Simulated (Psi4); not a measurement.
# SiF2 (SMILES F[Si]F): revPBE/def2-TZVP

Aim: the vertical ionisation energy of SiF2 at revPBE/def2-TZVP, from 2 runs. 

The calculation is run with Psi4 1.11.

1 further run of the same task is left out (set aside as unsound or not needed).

## 1. The system as given

SiF2: 3 atoms, total charge 0, spin state singlet. SMILES: `F[Si]F`. The coordinates come from a PBE0-D4/def2-TZVP relaxation.

Bond lengths: F1–Si2 1.602 Å, Si2–F3 1.602 Å. Angles: F1–Si2–F3 100.6°.

## 2. The energy at revPBE/def2-TZVP

f2si.inp reads:

```
memory 1600 mb

molecule {
  0 1
  F      0.166300     1.246800     0.229400
  Si    -0.594900    -0.046400    -0.330100
  F      0.428600    -1.200400     0.100700
  symmetry c1
  no_reorient
  no_com
}

set basis def2-TZVP
set puream true
set e_convergence 1e-09
set d_convergence 1e-08
set scf_type pk
set dft_radial_points 99
set dft_spherical_points 590

e, wfn = energy('revpbe', return_wfn=True)
```

Started as:

```
psi4 f2si.inp f2si.out -n 1
```

f2si.out:

```text
[...]
  Running in c1 symmetry.
[...]
  Nuclear repulsion =  100.658413605206448
[...]
  Multiplicity = 1
[...]
  Nalpha       = 16
  Nbeta        = 16
[...]
    Number of basis functions: 99
[...]
   @RKS iter   1:  -489.12631593482854   -3.38472e-01   6.52468e-03 DIIS/ADIIS
[...]
   @RKS iter  10:  -489.24287083315181   -2.73417e-11   4.58461e-09 DIIS
[...]
    Orbital Energies [Eh]
    ---------------------
    Doubly Occupied:
       1A    -65.490360     2A    -24.276939     3A    -24.276936
       4A     -5.117450     5A     -3.526390     6A     -3.522609
       7A     -3.518531     8A     -1.112499     9A     -1.091818
      10A     -0.503923    11A     -0.440285    12A     -0.411071
      13A     -0.410244    14A     -0.382612    15A     -0.363839
      16A     -0.257808
[...]
  @RKS Final Energy:  -489.24287083315181
   => Energetics <=
    Nuclear Repulsion Energy =            100.6584136052064480
    One-Electron Energy =                -880.5099064855251072
    Two-Electron Energy =                 332.3590109232806071
    DFT Exchange-Correlation Energy =     -41.7503888761137532
    Empirical Dispersion Energy =           0.0000000000000000
    VV10 Nonlocal Energy =                  0.0000000000000000
    Total Energy =                       -489.2428708331518123
[...]
 Multipole Moments:
 ------------------------------------------------------------------------------------
     Multipole            Electronic (a.u.)      Nuclear  (a.u.)        Total (a.u.)
 ------------------------------------------------------------------------------------
 L = 1.  Multiply by 2.5417464519 to convert [e a0] to [Debye]
 Dipole X            :          5.2999793           -5.6209904           -0.3210111
 Dipole Y            :          0.4133908           -0.4384165           -0.0250257
 Dipole Z            :          2.9408707           -3.1189930           -0.1781223
 Magnitude           :                                                    0.3679700
[...]
```

Run time: 8.7 s. Hardware: 1 thread of Intel Xeon Platinum 8223CL at 3.00GHz (Skylake/Cascade Lake), shared host; peak memory 0.79 GiB.

## 3. The doublet cation: energy and forces at U-revPBE/def2-TZVP

job.inp reads:

```
memory 1600 mb

molecule {
  1 2
  F      0.166300     1.246800     0.229400
  Si    -0.594900    -0.046400    -0.330100
  F      0.428600    -1.200400     0.100700
  symmetry c1
  no_reorient
  no_com
}

set globals {
  basis                def2-TZVP
  reference            uks
  puream               true
  e_convergence        1e-09
  d_convergence        1e-08
  scf_type             pk
  dft_radial_points    99
  dft_spherical_points 590
  maxiter              200
}

e_tot, wfn = gradient("revpbe", return_wfn=True)
oeprop(wfn, "LOWDIN_CHARGES", "MULLIKEN_CHARGES", "DIPOLE", title="REVPBE")
```

Started as:

```
psi4 -n 1 job.inp job.out
```

job.out, cut to the lines that bear on the results:

```text
[...]
  Running in c1 symmetry.
[...]
  Nuclear repulsion =  100.658413605206448
[...]
  Multiplicity = 2
[...]
  Nalpha       = 16
  Nbeta        = 15
[...]
    Number of basis functions: 99
[...]
   @UKS iter   1:  -488.74527726223278    4.25664e-02   5.77361e-03 DIIS/ADIIS
[...]
   @UKS iter  12:  -488.84859264855953   -2.04636e-12   5.80100e-09 DIIS
[...]
   @S^2 Observed:                7.523419658E-01
[...]
  @UKS Final Energy:  -488.84859264855953
   => Energetics <=
    Nuclear Repulsion Energy =            100.6584136052064480
    One-Electron Energy =                -870.4790618952733894
    Two-Electron Energy =                 322.3982670724077479
    DFT Exchange-Correlation Energy =     -41.4262114309002882
    Empirical Dispersion Energy =           0.0000000000000000
    VV10 Nonlocal Energy =                  0.0000000000000000
    Total Energy =                       -488.8485926485595314
[...]
  -Total Gradient:
     Atom            X                  Y                   Z
    ------   -----------------  -----------------  -----------------
       1        0.024782082574     0.006080353183     0.014212091070
       2       -0.050288850375    -0.003919037919    -0.027904069431
       3        0.025666540580    -0.002148875075     0.013780631199
[...]
 Multipole Moments:
 ------------------------------------------------------------------------------------
     Multipole            Electronic (a.u.)      Nuclear  (a.u.)        Total (a.u.)
 ------------------------------------------------------------------------------------
 L = 1.  Multiply by 2.5417464519 to convert [e a0] to [Debye]
 Dipole X            :          4.0533654           -5.6209904           -1.5676249
 Dipole Y            :          0.3161529           -0.4384165           -0.1222635
 Dipole Z            :          2.2491449           -3.1189930           -0.8698481
 Magnitude           :                                                    1.7969508
[...]
  Mulliken Charges: (a.u.)
   Center  Symbol    Alpha    Beta     Spin     Total
       1     F     4.58549  4.47762  0.10787 -0.06311
       2    SI     6.82901  6.04475  0.78426  1.12623
       3     F     4.58550  4.47762  0.10787 -0.06312
[...]
```

Run time: 20 s. Hardware: 1 thread of Intel Xeon Platinum 8223CL at 3.00GHz (Skylake/Cascade Lake), shared host; peak memory 0.79 GiB.

## 4. Results

At revPBE/def2-TZVP:

| quantity | value |
| --- | --- |
| singlet SiF2: total energy | -489.24287 Eh |
| singlet SiF2: dipole moment | 0.94 D |
| singlet SiF2: HOMO energy | -7.02 eV |
| singlet SiF2: LUMO energy | -2.89 eV |
| singlet SiF2: HOMO–LUMO gap | 4.13 eV |
| doublet cation: total energy | -488.84859 Eh |
| doublet cation: HOMO energy (highest over α and β) | -16.30 eV |
| doublet cation: LUMO energy (lowest over α and β) | -14.30 eV |
| doublet cation: ⟨S²⟩ | 0.752 |
| doublet cation: largest force on an atom | 2.964 eV/Å |
| vertical ionisation energy (to the doublet cation) | 10.729 eV |

What this shows: The vertical ionisation energy comes to 10.73 eV (247 kcal/mol). −ε(HOMO) before ionisation, 7.02 eV, is 3.71 eV below this ionisation energy. Mulliken charges (doublet cation) run from -0.06 on F3 to +1.13 on Si2.
